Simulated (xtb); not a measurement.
xtb input:

```bash
xtb mol.xyz --gfn 2 --sp --chrg 1 --uhf 1
```
mol.xyz:
```
3

Si     0.00522298     0.00088878     0.13274662
H     -0.03423424     1.08488138    -0.93662313
H     -0.03888754    -1.09732424    -0.92182957
```

Which total energy does the run end on?

-2.19618 Eh (GFN2-xTB).
